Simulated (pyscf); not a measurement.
Optimised with ωB97X-D3(BJ)/def2-SVP in PySCF. MP2 and CC: frozen core, UHF for open shells. ΔMP2 is the change of the MP2 total energy from the triple- to the quadruple-zeta basis.

Question: How much does it cost (ΔH, 298 K, CCSD(T)/def2-TZVPP + ΔMP2(QZVPP)) to split H₂Al–NH–SiH₃ at its N–Si bond into [HN–AlH₂]• + SiH₃•?

Answer: N–Si to [HN–AlH₂]• + SiH₃•: 4.90 eV. The radicals are drawn with the spin at the cut bond; how far it spreads was not checked. [HN–AlH₂]• lies 1.30 eV over its isomer [H₂N–AlH]• (electronic energy, ωB97M-D3(BJ)/def2-TZVP). The CCSD(T) − MP2 part came from the unnamed code, without density fitting, on the same reference.
